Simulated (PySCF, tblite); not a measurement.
# C6H13NO: Lewis adducts, NMR shifts, part 2 of 3

tblite 0.8.0 and PySCF 2.14.0. Atoms count from 0. Earlier steps stand in the parts before.

## 8. Geometry optimisation at PBE0-D3(BJ)/ma-def2-SVP

This step treats C6H14NO−, `CCCN[C@H]([O-])CC`.

What the job is given:

```
{"job": {"xc": "PBE0", "basis": "ma-def2-SVP", "d3": "d3bj", "grid": 1, "kind": "geom"}, "charge": -1, "multiplicity": 1}
C      3.484194     0.048613    -0.420859
C      2.028040    -0.204607    -0.788194
C      1.198713    -0.668423     0.420717
N     -0.186577    -0.939535     0.150753
C     -1.039781     0.346560     0.183417
O     -0.663476     1.195953     1.064047
C     -2.501362    -0.212043     0.347545
C     -3.504577     0.926824     0.275353
H      4.058812     0.377986    -1.287895
H      3.940992    -0.861661    -0.031584
H      3.545617     0.815922     0.347558
H      1.977074    -0.964423    -1.578218
H      1.577011     0.711522    -1.172257
H      1.167803     0.132166     1.171874
H      1.670678    -1.564717     0.858065
H     -0.297530    -1.381793    -0.759657
H     -2.551124    -0.693004     1.325615
H     -2.707928    -0.964183    -0.421723
H     -4.518292     0.602009     0.526911
H     -3.188704     1.698672     0.974044
H     -3.515932     1.358667    -0.726009
H     -1.002928     0.748679    -0.915699
```

The log of the run:

```text
step   0  E = -366.36941729  max force = 0.025147
step   1  E = -366.37270964  max force = 0.005075
step   2  E = -366.37290936  max force = 0.001649
step   3  E = -366.37301798  max force = 0.000924
step   4  E = -366.37307580  max force = 0.000506
step   5  E = -366.37310708  max force = 0.000270
step   6  E = -366.37313505  max force = 0.000384
step   7  E = -366.37311387  max force = 0.000499
step   8  E = -366.37313511  max force = 0.000346
optimisation converged
```

Run time: 2.6 min. Hardware: 1 thread of Arm Neoverse V2, shared host; peak memory 0.94 GiB.

Step by step:

| step | energy from step 0 (eV) | largest force component (eV/Å) |
| --- | --- | --- |
| 0 | 0.0000 | 1.2931 |
| 1 | -0.0896 | 0.2610 |
| 2 | -0.0950 | 0.0848 |
| 3 | -0.0980 | 0.0475 |
| 4 | -0.0996 | 0.0260 |
| 5 | -0.1004 | 0.0139 |
| 6 | -0.1012 | 0.0197 |
| 7 | -0.1006 | 0.0257 |
| 8 | -0.1012 | 0.0178 |

Close pairs (by a distance rule), those that changed most:

| bond | before (Å) | after (Å) | change (Å) |
| --- | --- | --- | --- |
| C4–O5 | 1.280 | 1.308 | +0.028 |
| N3–C4 | 1.544 | 1.516 | -0.028 |
| C4–C6 | 1.573 | 1.550 | -0.024 |
| C0–H10 | 1.088 | 1.103 | +0.015 |
| C7–H20 | 1.091 | 1.105 | +0.015 |
| C0–H9 | 1.090 | 1.105 | +0.015 |
| C6–H17 | 1.096 | 1.110 | +0.014 |
| C7–H19 | 1.088 | 1.102 | +0.014 |

The next job starts from the end point, and lists it.

| at the end point | value |
| --- | --- |
| point group (found at 0.08 Å tolerance) | C1 |
| rotational constants (GHz, main isotopes) | 5.213, 0.853, 0.809 |

## 9. Single point (C₆H₁₄NO−): wB97X-D3(BJ)/ma-def2-SVP

Geometry: PBE0-D3(BJ)/ma-def2-SVP.

What the job is given:

```
{"job": {"kind": "sp", "xc": "wB97X", "basis": "ma-def2-SVP", "d3": "d3bj", "grid": 2}, "charge": -1, "multiplicity": 1}
C      3.411056     0.146758    -0.369285
C      1.951875    -0.135110    -0.691033
C      1.203378    -0.792130     0.472765
N     -0.200777    -1.039872     0.272496
C     -1.010277     0.237542     0.166522
O     -0.632291     1.153546     1.020455
C     -2.494011    -0.190879     0.295120
C     -3.425751     0.992219     0.108605
H      3.946525     0.609252    -1.215996
H      3.951834    -0.778512    -0.100597
H      3.492891     0.833558     0.489692
H      1.883112    -0.778567    -1.589910
H      1.431901     0.806125    -0.933586
H      1.264968    -0.113877     1.341533
H      1.715029    -1.739473     0.743716
H     -0.342423    -1.593909    -0.573297
H     -2.608813    -0.621437     1.306027
H     -2.727969    -0.992953    -0.435505
H     -4.486916     0.736488     0.277921
H     -3.128683     1.788106     0.810298
H     -3.336930     1.406026    -0.912301
H     -0.914723     0.574106    -0.936516
```

The log of the run:

```text
coarse grid: 17344 points
cycle   1  E = -366.7121837631  dE =  9.532e-01  |g| = 9.369e-01  |ddm| = 5.174e+00
cycle   2  E = -366.4033137286  dE =  3.089e-01  |g| = 1.550e+00  |ddm| = 3.115e+01
cycle   3  E = -366.9121226076  dE = -5.088e-01  |g| = 1.312e-01  |ddm| = 2.885e+01
cycle   4  E = -366.9156639375  dE = -3.541e-03  |g| = 6.695e-02  |ddm| = 6.377e-01
cycle   5  E = -366.9167300415  dE = -1.066e-03  |g| = 1.183e-02  |ddm| = 3.667e-01
cycle   6  E = -366.9167856555  dE = -5.561e-05  |g| = 4.933e-03  |ddm| = 1.833e-01
cycle   7  E = -366.9167970780  dE = -1.142e-05  |g| = 1.149e-03  |ddm| = 7.422e-02
cycle   8  E = -366.9167988153  dE = -1.737e-06  |g| = 3.716e-04  |ddm| = 3.973e-02
final grid: 164656 points
cycle   9  E = -366.9654353439  dE = -3.034e-05  |g| = 5.226e-03  |ddm| = 5.609e-02
cycle  10  E = -366.9654338904  dE =  1.454e-06  |g| = 6.223e-03  |ddm| = 2.506e-02
cycle  11  E = -366.9654410051  dE = -7.115e-06  |g| = 4.747e-04  |ddm| = 1.652e-02
cycle  12  E = -366.9654410633  dE = -5.821e-08  |g| = 2.157e-04  |ddm| = 1.552e-03
cycle  13  E = -366.9654410798  dE = -1.645e-08  |g| = 3.705e-05  |ddm| = 1.289e-03
cycle  14  E = -366.9654410808  dE = -1.014e-09  |g| = 2.362e-05  |ddm| = 5.399e-04
converged SCF energy = -366.9654410808
```

Run time: 15 s. Hardware: 1 thread of Arm Neoverse V2, shared host; peak memory 1 GiB.

## 10. Single point (C₆H₁₄NO−): wB97X-D3(BJ)/ma-def2-SVP in dichloromethane

Geometry: PBE0-D3(BJ)/ma-def2-SVP.

Settings changed since step 9:

```diff
@@ -1,2 +1,2 @@
-{"job": {"kind": "sp", "xc": "wB97X", "basis": "ma-def2-SVP", "d3": "d3bj", "grid": 2}, "charge": -1, "multiplicity": 1}
+{"job": {"kind": "sp", "xc": "wB97X", "basis": "ma-def2-SVP", "d3": "d3bj", "grid": 2, "solvent": "dichloromethane"}, "charge": -1, "multiplicity": 1}
 C      3.411056     0.146758    -0.369285
```

The log of the run:

```text
final grid: 164656 points
cycle   1  E = -367.0549275719  dE = -4.957e-03  |g| = 4.766e-02  |ddm| = 1.572e+00
cycle   2  E = -367.0553282410  dE = -4.007e-04  |g| = 4.543e-02  |ddm| = 2.602e-01
cycle   3  E = -367.0557416820  dE = -4.134e-04  |g| = 7.988e-03  |ddm| = 1.090e-01
cycle   4  E = -367.0557755376  dE = -3.386e-05  |g| = 4.188e-03  |ddm| = 5.765e-02
cycle   5  E = -367.0557830100  dE = -7.472e-06  |g| = 9.882e-04  |ddm| = 2.779e-02
cycle   6  E = -367.0557835188  dE = -5.088e-07  |g| = 3.466e-04  |ddm| = 7.018e-03
cycle   7  E = -367.0557835984  dE = -7.958e-08  |g| = 1.545e-04  |ddm| = 4.022e-03
cycle   8  E = -367.0557836170  dE = -1.865e-08  |g| = 3.198e-05  |ddm| = 2.406e-03
cycle   9  E = -367.0557836183  dE = -1.281e-09  |g| = 1.455e-05  |ddm| = 6.598e-04
converged SCF energy = -367.0557836183
```

Run time: 16 s. Hardware: 1 thread of Arm Neoverse V2, shared host; peak memory 1.4 GiB.

## 11. Single point (C₆H₁₃NO): wB97X-D3(BJ)/ma-def2-SVP in dichloromethane

Geometry: PBE0-D3(BJ)/ma-def2-SVP.

What the job is given:

```
{"job": {"kind": "sp", "xc": "wB97X", "basis": "ma-def2-SVP", "d3": "d3bj", "grid": 2, "solvent": "dichloromethane"}, "charge": 0, "multiplicity": 1}
C      3.428574     0.132314    -0.556051
C      1.933780    -0.049153    -0.760652
C      1.259176    -0.715166     0.433177
N     -0.167789    -0.878414     0.279645
C     -1.044535     0.112781     0.594406
O     -0.677429     1.187749     1.037030
C     -2.512094    -0.228219     0.407362
C     -3.348284     0.980895     0.028057
H      3.897179     0.616987    -1.425519
H      3.937252    -0.833437    -0.401649
H      3.636664     0.760845     0.324494
H      1.744417    -0.651598    -1.666272
H      1.451187     0.927719    -0.925319
H      1.425062    -0.104802     1.334730
H      1.703482    -1.706450     0.621228
H     -0.523735    -1.718472    -0.155123
H     -2.858390    -0.639630     1.372184
H     -2.625969    -1.040478    -0.329811
H     -4.418083     0.727398     0.001187
H     -3.196630     1.791354     0.754393
H     -3.063569     1.367738    -0.962134
```

The log of the run:

```text
final grid: 159288 points
cycle   1  E = -366.3975951885  dE = -1.562e-03  |g| = 3.725e-02  |ddm| = 4.485e-01
cycle   2  E = -366.3976179762  dE = -2.279e-05  |g| = 4.173e-02  |ddm| = 1.062e-01
cycle   3  E = -366.3979420243  dE = -3.240e-04  |g| = 4.951e-03  |ddm| = 5.017e-02
cycle   4  E = -366.3979548348  dE = -1.281e-05  |g| = 1.524e-03  |ddm| = 2.360e-02
cycle   5  E = -366.3979563999  dE = -1.565e-06  |g| = 5.152e-04  |ddm| = 7.482e-03
cycle   6  E = -366.3979565289  dE = -1.291e-07  |g| = 1.603e-04  |ddm| = 2.001e-03
cycle   7  E = -366.3979565475  dE = -1.862e-08  |g| = 8.825e-05  |ddm| = 1.063e-03
cycle   8  E = -366.3979565501  dE = -2.586e-09  |g| = 1.496e-05  |ddm| = 2.983e-04
converged SCF energy = -366.3979565501
```

Wall time 13 s (1 thread of Arm Neoverse V2, shared host); peak memory 1.3 GiB.

## 12. Lewis adducts: wB97X-D3(BJ)/ma-def2-SVP

This step combines the energies above: geometries from PBE0-D3(BJ)/ma-def2-SVP, zero-point and thermal terms from GFN2-xTB.

Settings changed since step 11:

```diff
@@ -1,2 +1,2 @@
-{"job": {"kind": "sp", "xc": "wB97X", "basis": "ma-def2-SVP", "d3": "d3bj", "grid": 2, "solvent": "dichloromethane"}, "charge": 0, "multiplicity": 1}
+{"job": {"kind": "la", "atoms": [4], "partners": ["H-", "OH-"], "geom": {"xc": "PBE0", "basis": "ma-def2-SVP", "d3": "d3bj", "grid": 1}, "level": {"xc": "wB97X", "basis": "ma-def2-SVP", "d3": "d3bj", "solvents": ["dichloromethane"]}}, "charge": 0, "multiplicity": 1}
 C      3.428574     0.132314    -0.556051
```

Output (the driver's rows laid out field by field):

```text
Lewis adducts, wB97X-D3(BJ)/ma-def2-SVP // PBE0-D3(BJ)/ma-def2-SVP

row 1
  formula                 C6H14NO
  charge                  -1
  multiplicity            1
  smiles                  CCCN[C@H]([O-])CC
  kept                    yes
  pieces                  1
  point_group             C1
  partner                 H-
  start_atom              4
  bound_to                4 C 1.157
  nearest                 4 C 1.157
  parent_bonds_kept       yes
  electronic              101.98
  enthalpy                89.86
  free_energy             56.19
  solution                dichloromethane 5.13
  partner_charge          -0.042
```

Run time: 8.7 min. Hardware: 1 thread of Arm Neoverse V2, shared host; peak memory 0.4 GiB.

Some single points behind these values are not shown above.

Energy given off on binding (kJ/mol, gas phase, 298 K for the thermal columns):

| partner | nearest atom | electronic | enthalpy | free energy |
| --- | --- | --- | --- | --- |
| H- | C4, 1.16 Å | 102.0 | 89.9 | 56.2 |

Enthalpies in a continuum (kJ/mol, same sign): dichloromethane: H- 5.1.

## 13. NMR shifts: GIAO PBE0/pcSseg-1

Settings changed since step 12:

```diff
@@ -1,2 +1,2 @@
-{"job": {"kind": "la", "atoms": [4], "partners": ["H-", "OH-"], "geom": {"xc": "PBE0", "basis": "ma-def2-SVP", "d3": "d3bj", "grid": 1}, "level": {"xc": "wB97X", "basis": "ma-def2-SVP", "d3": "d3bj", "solvents": ["dichloromethane"]}}, "charge": 0, "multiplicity": 1}
+{"job": {"kind": "nmr", "xc": "PBE0", "basis": "pcSseg-1", "pop": false}, "charge": 0, "multiplicity": 1}
 C      3.428574     0.132314    -0.556051
```

With the program's defaults for keys left out, this is: GIAO PBE0/pcSseg-1 NMR shielding, non-relativistic, gas phase.

The log of the run:

```text
coarse grid: 16728 points
cycle   1  E = -365.7772325816  dE =  8.900e-01  |g| = 8.773e-01  |ddm| = 3.851e+00
cycle   2  E = -365.2664066167  dE =  5.108e-01  |g| = 1.820e+00  |ddm| = 2.568e+00
cycle   3  E = -365.9279060162  dE = -6.615e-01  |g| = 2.243e-01  |ddm| = 2.014e+00
cycle   4  E = -365.9383376025  dE = -1.043e-02  |g| = 7.829e-02  |ddm| = 2.241e-01
cycle   5  E = -365.9395940696  dE = -1.256e-03  |g| = 1.811e-02  |ddm| = 5.900e-02
cycle   6  E = -365.9396573373  dE = -6.327e-05  |g| = 6.618e-03  |ddm| = 1.642e-02
cycle   7  E = -365.9396665611  dE = -9.224e-06  |g| = 1.191e-03  |ddm| = 5.362e-03
final grid: 159288 points
cycle   8  E = -365.9958338966  dE = -2.642e-05  |g| = 1.425e-02  |ddm| = 3.042e-02
cycle   9  E = -365.9957441785  dE =  8.972e-05  |g| = 2.593e-02  |ddm| = 2.936e-02
cycle  10  E = -365.9958744301  dE = -1.303e-04  |g| = 3.242e-03  |ddm| = 2.066e-02
cycle  11  E = -365.9958767129  dE = -2.283e-06  |g| = 1.744e-04  |ddm| = 2.510e-03
cycle  12  E = -365.9958767174  dE = -4.486e-09  |g| = 1.163e-04  |ddm| = 2.835e-04
cycle  13  E = -365.9958767203  dE = -2.834e-09  |g| = 2.417e-05  |ddm| = 1.151e-04
cycle  14  E = -365.9958767204  dE = -1.089e-10  |g| = 8.819e-06  |ddm| = 2.469e-05
converged SCF energy = -365.9958767204

GIAO shielding tensors (ppm)
atom      isotropic    diamagn.    paramagn.     s11        s22        s33       span
  0 C      171.567     244.003     -72.435    163.164    164.998    186.541     23.377
  1 C      157.806     249.324     -91.518    137.827    162.681    172.911     35.084
  2 C      140.870     246.527    -105.657    107.380    147.283    167.948     60.568
  3 N      129.794     332.482    -202.687     29.533    146.317    213.534    184.001
  4 C       10.649     249.708    -239.059    -77.632     17.847     91.732    169.364
  5 O      -71.925     405.670    -477.594   -402.170   -202.147    388.543    790.713
  6 C      153.209     252.505     -99.296    135.133    148.587    175.908     40.775
  7 C      173.641     243.367     -69.726    165.663    171.576    183.683     18.020
  8 H       30.147      26.525       3.622     25.688     27.316     37.437     11.749
  9 H       30.597      27.375       3.221     26.347     28.601     36.843     10.496
 10 H       30.368      28.228       2.140     25.906     28.767     36.431     10.526
 11 H       30.277      32.574      -2.297     25.464     30.369     34.999      9.535
 12 H       29.513      33.512      -3.999     24.613     30.544     33.381      8.767
 13 H       27.639      32.709      -5.070     23.236     28.939     30.741      7.505
 14 H       29.050      31.810      -2.761     23.244     29.872     34.033     10.788
 15 H       26.662      37.624     -10.962     20.696     29.202     30.087      9.391
 16 H       29.190      29.462      -0.272     24.935     28.729     33.905      8.970
 17 H       29.789      32.651      -2.861     25.056     30.927     33.385      8.329
 18 H       30.473      25.470       5.004     26.026     27.721     37.673     11.647
 19 H       29.444      27.981       1.462     24.741     28.450     35.140     10.399
 20 H       30.479      29.069       1.410     26.243     28.764     36.430     10.187
```

It took 22 s on 1 thread of Arm Neoverse V2, shared host; peak memory 1.1 GiB.

No reference compound was run at this level, so shieldings alone are listed. Atoms listed in one row are averaged.

| atoms | environment | σ (ppm) |
| --- | --- | --- |
| C4 | amide carbonyl carbon | 10.6 |
| C2 | sp3 CH2 bonded to N | 140.9 |
| C6 | sp3 CH2 α to a carbonyl | 153.2 |
| C1 | sp3 CH2 | 157.8 |
| C0 | methyl carbon | 171.6 |
| C7 | methyl carbon | 173.6 |
| H15 | hydrogen on an amide-type nitrogen | 26.66 |
| H13, H14 | hydrogen on an sp3 CH2 bonded to N | 28.34 |
| H16, H17 | hydrogen on an sp3 CH2 α to a carbonyl | 29.49 |
| H11, H12 | hydrogen on an sp3 CH2 | 29.89 |
| H18, H19, H20 | hydrogen on a methyl carbon | 30.13 |
| H8, H9, H10 | hydrogen on a methyl carbon | 30.37 |
| N3 | amide-type nitrogen | 129.8 |
| O5 | amide-type carbonyl oxygen | -71.9 |

## 14. NMR shifts (C₆H₁₄NO−): GIAO PBE0/pcSseg-1

What the job is given:

```
{"job": {"kind": "nmr", "xc": "PBE0", "basis": "pcSseg-1", "pop": false}, "charge": -1, "multiplicity": 1}
C      3.411056     0.146758    -0.369285
C      1.951875    -0.135110    -0.691033
C      1.203378    -0.792130     0.472765
N     -0.200777    -1.039872     0.272496
C     -1.010277     0.237542     0.166522
O     -0.632291     1.153546     1.020455
C     -2.494011    -0.190879     0.295120
C     -3.425751     0.992219     0.108605
H      3.946525     0.609252    -1.215996
H      3.951834    -0.778512    -0.100597
H      3.492891     0.833558     0.489692
H      1.883112    -0.778567    -1.589910
H      1.431901     0.806125    -0.933586
H      1.264968    -0.113877     1.341533
H      1.715029    -1.739473     0.743716
H     -0.342423    -1.593909    -0.573297
H     -2.608813    -0.621437     1.306027
H     -2.727969    -0.992953    -0.435505
H     -4.486916     0.736488     0.277921
H     -3.128683     1.788106     0.810298
H     -3.336930     1.406026    -0.912301
H     -0.914723     0.574106    -0.936516
```

Level: GIAO PBE0/pcSseg-1 NMR shielding, non-relativistic, gas phase.

The log of the run:

```text
coarse grid: 17344 points
cycle   1  E = -366.2567785266  dE =  7.046e-01  |g| = 1.031e+00  |ddm| = 3.928e+00
cycle   2  E = -361.9437927004  dE =  4.313e+00  |g| = 3.157e+00  |ddm| = 1.602e+01
cycle   3  E = -366.4021269499  dE = -4.458e+00  |g| = 6.108e-01  |ddm| = 1.595e+01
cycle   4  E = -366.4865063286  dE = -8.438e-02  |g| = 2.276e-01  |ddm| = 7.591e-01
cycle   5  E = -366.4997242116  dE = -1.322e-02  |g| = 6.013e-02  |ddm| = 3.968e-01
cycle   6  E = -366.5002533651  dE = -5.292e-04  |g| = 3.060e-02  |ddm| = 9.521e-02
cycle   7  E = -366.5004352222  dE = -1.819e-04  |g| = 6.650e-03  |ddm| = 3.597e-02
cycle   8  E = -366.5004452761  dE = -1.005e-05  |g| = 1.324e-03  |ddm| = 9.785e-03
cycle   9  E = -366.5004456358  dE = -3.597e-07  |g| = 4.880e-04  |ddm| = 1.770e-03
final grid: 164656 points
cycle  10  E = -366.5581511855  dE = -4.679e-05  |g| = 1.158e-02  |ddm| = 3.723e-02
cycle  11  E = -366.5581154095  dE =  3.578e-05  |g| = 1.782e-02  |ddm| = 2.884e-02
cycle  12  E = -366.5581794134  dE = -6.400e-05  |g| = 2.528e-03  |ddm| = 2.131e-02
cycle  13  E = -366.5581807471  dE = -1.334e-06  |g| = 1.532e-04  |ddm| = 3.475e-03
cycle  14  E = -366.5581807524  dE = -5.351e-09  |g| = 5.848e-05  |ddm| = 2.868e-04
cycle  15  E = -366.5581807531  dE = -6.764e-10  |g| = 2.486e-05  |ddm| = 8.478e-05
converged SCF energy = -366.5581807531

GIAO shielding tensors (ppm)
atom      isotropic    diamagn.    paramagn.     s11        s22        s33       span
  0 C      169.238     244.601     -75.363    158.946    162.721    186.048     27.102
  1 C      158.724     249.927     -91.202    136.228    168.955    170.990     34.763
  2 C      135.402     243.141    -107.739     98.827    139.282    168.098     69.271
  3 N      164.311     324.148    -159.837    132.472    136.873    223.587     91.116
  4 C       90.146     235.862    -145.716     65.752     78.345    126.341     60.588
  5 O      209.319     401.409    -192.089     68.361    189.709    369.888    301.527
  6 C      141.819     250.427    -108.608    125.427    132.501    167.528     42.101
  7 C      170.499     244.798     -74.299    160.950    168.482    182.067     21.117
  8 H       30.554      27.445       3.109     26.118     27.901     37.644     11.526
  9 H       30.908      28.382       2.526     27.109     29.029     36.585      9.476
 10 H       30.511      29.022       1.489     26.127     29.174     36.233     10.106
 11 H       31.062      32.982      -1.921     25.949     31.472     35.764      9.815
 12 H       28.539      32.978      -4.439     22.806     30.456     32.356      9.550
 13 H       26.797      31.695      -4.898     22.037     28.853     29.500      7.463
 14 H       29.501      31.640      -2.140     23.004     30.887     34.610     11.606
 15 H       31.790      37.250      -5.460     24.542     33.674     37.155     12.613
 16 H       30.973      32.352      -1.379     27.319     31.064     34.538      7.219
 17 H       30.642      33.495      -2.853     26.366     31.443     34.118      7.752
 18 H       31.084      27.023       4.061     26.818     28.641     37.794     10.976
 19 H       29.381      29.424      -0.043     24.358     29.632     34.154      9.796
 20 H       30.895      30.073       0.822     26.683     29.006     36.997     10.314
 21 H       25.331      32.314      -6.983     21.093     25.241     29.661      8.568
```

Wall time 24 s (1 thread of Arm Neoverse V2, shared host); peak memory 1.1 GiB.

No reference compound was run at this level, so shieldings alone are listed. Atoms listed in one row are averaged.

| atoms | environment | σ (ppm) |
| --- | --- | --- |
| C4 | carbon bonded to C, N, O, H | 90.1 |
| C2 | carbon bonded to C, N, 2 H | 135.4 |
| C6 | carbon bonded to 2 C, 2 H | 141.8 |
| C1 | carbon bonded to 2 C, 2 H | 158.7 |
| C0 | carbon bonded to C, 3 H | 169.2 |
| C7 | carbon bonded to C, 3 H | 170.5 |
| H21 | hydrogen on a carbon bonded to C, N, O | 25.33 |
| H13 | hydrogen on a carbon bonded to C, N | 26.80 |
| H12 | hydrogen on a carbon bonded to 2 C | 28.54 |
| H14 | hydrogen on a carbon bonded to C, N | 29.50 |
| H18, H19, H20 | hydrogen on a carbon bonded to C | 30.45 |
| H17 | hydrogen on a carbon bonded to 2 C | 30.64 |
| H8, H9, H10 | hydrogen on a carbon bonded to C | 30.66 |
| H16 | hydrogen on a carbon bonded to 2 C | 30.97 |
| H11 | hydrogen on a carbon bonded to 2 C | 31.06 |
| H15 | hydrogen on a nitrogen bonded to 2 C | 31.79 |
| N3 | nitrogen bonded to 2 C, H | 164.3 |
| O5 | oxygen bonded to C | 209.3 |

## 15. Spectra of the species

What the job is given:

```
{"job": {"kind": "la", "atoms": [4], "partners": ["H-", "OH-"], "geom": {"xc": "PBE0", "basis": "ma-def2-SVP", "d3": "d3bj", "grid": 1}, "level": {"xc": "wB97X", "basis": "ma-def2-SVP", "d3": "d3bj", "solvents": ["dichloromethane"]}, "spectra": true}, "charge": 0, "multiplicity": 1}
C      3.428574     0.132314    -0.556051
C      1.933780    -0.049153    -0.760652
C      1.259176    -0.715166     0.433177
N     -0.167789    -0.878414     0.279645
C     -1.044535     0.112781     0.594406
O     -0.677429     1.187749     1.037030
C     -2.512094    -0.228219     0.407362
C     -3.348284     0.980895     0.028057
H      3.897179     0.616987    -1.425519
H      3.937252    -0.833437    -0.401649
H      3.636664     0.760845     0.324494
H      1.744417    -0.651598    -1.666272
H      1.451187     0.927719    -0.925319
H      1.425062    -0.104802     1.334730
H      1.703482    -1.706450     0.621228
H     -0.523735    -1.718472    -0.155123
H     -2.858390    -0.639630     1.372184
H     -2.625969    -1.040478    -0.329811
H     -4.418083     0.727398     0.001187
H     -3.196630     1.791354     0.754393
H     -3.063569     1.367738    -0.962134
```

The log of the run:

```text
nmr CCCNC(=O)CC +0: GIAO PBE0/pcSseg-1 NMR shielding, non-relativistic, gas phase
nmr CCCN[C@H]([O-])CC -1: GIAO PBE0/pcSseg-1 NMR shielding, non-relativistic, gas phase
```

Run time: 47 s. Hardware: 1 thread of Arm Neoverse V2, shared host; peak memory 1.1 GiB.

This step only lists the spectra that were run on the species above.

(Part 2 of 3 ends here.)
